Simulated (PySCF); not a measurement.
Predicted microwave data (PBE0-D3(BJ)/def2-SVP geometry optimisation, gas phase (PySCF)) for one isomer of [C8H6N2]- (doublet):

```
Rotational constants                         : A = 3187, B = 1287, C = 917.0 MHz
Dipole components (about the centre of mass) : |μa| = 0.00 D, |μb| = 0.00 D, |μc| = 0.00 D
Inertial defect                              : 0.00 u·Å²
κ                                            : -0.67
```

Question: Which structure is it? (One computed conformer of each.)
A. `C1=CC=C2C=NN=CC2=C1` (phthalazine radical anion) [SMILES of the parent framework; charge -1 and doublet state]
B. `C1=CN=C2C=CC=NC2=C1` (1,5-naphthyridine radical anion) [SMILES of the parent framework; charge -1 and doublet state]

Answer: B. It is c1cnc2cccnc2c1, an asymmetric top, point group C2h. The candidates at the same level (rigid rotor, commonest isotopes):

```csv
SMILES,A (MHz),B (MHz),C (MHz),μa (D),μb (D),μc (D),Δ (u·Å²),point group,rotor
c1cnc2cccnc2c1,3187,1287,917.0,0.00,0.00,0.00,0.00,C2h,asymmetric top
c1ccc2cnncc2c1,3305,1207,884.4,3.78,0.00,0.00,0.00,C2v,asymmetric top
```

`c1ccc2cnncc2c1` has B 6 % too low. No structure here is proved a minimum.

Of two timed runs behind this (PBE0-D3(BJ)/def2-SVP geometry optimisation; inputs of 16 atoms), the shorter took 82 s of wall time and the longer 2.9 min, on one thread (processor not recorded).
